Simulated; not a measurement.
Stretching the P1–H2 bond in PH (multiplicity 3 held). Energies count from the point at 1.429 Å.


Restricted levels (R-, RO-) in cc, def2 and unpolarised 6-31G sets keep to the state of the molecule at rest. Unrestricted levels (U-) break spin symmetry where that is lower. Active spaces are followed from rest. Levels need not reach the same state.

Correlated levels freeze the cores.

Run with an electronic-structure code (Gaussian orbitals). Each number belongs to the level named beside it.

```
level                                      energy at R = 5.714 Å (kJ/mol)
-----------------------------------------  ------------------------------
U-HF/cc-pV(T+d)Z                                                    216.7
U-PBE/cc-pV(T+d)Z                                                   313.2
RO-r2SCAN/cc-pV(T+d)Z                                               525.1
U-r2SCAN/cc-pV(T+d)Z                                                315.1
RO-wB97X-V/cc-pV(T+d)Z                                                ___
U-wB97X-V/cc-pV(T+d)Z                                               321.2
RO-MP2/cc-pV(T+d)Z                                                    ___
FIC-NEVPT4(SD) on CASSCF(6,5)/cc-pV(T+d)Z                           291.2
FIC-MRCISD+Q on CASSCF(6,5)/cc-pV(T+d)Z                             294.5
```

Problem. Some entries are withheld; supply them.

Solution. 
- RO-wB97X-V/cc-pV(T+d)Z, energy at R = 5.714 Å (kJ/mol): 699.3
- RO-MP2/cc-pV(T+d)Z, energy at R = 5.714 Å (kJ/mol): 356.4

Doubts at one or more of the structures used: a spin-contaminated determinant (U-HF/cc-pV(T+d)Z, U-PBE/cc-pV(T+d)Z, U-r2SCAN/cc-pV(T+d)Z, U-wB97X-V/cc-pV(T+d)Z); a restricted determinant that unrestricted orbitals would lower (RO-r2SCAN/cc-pV(T+d)Z, RO-wB97X-V/cc-pV(T+d)Z, RO-MP2/cc-pV(T+d)Z).

The program is a quantum-chemistry and plane-wave code.
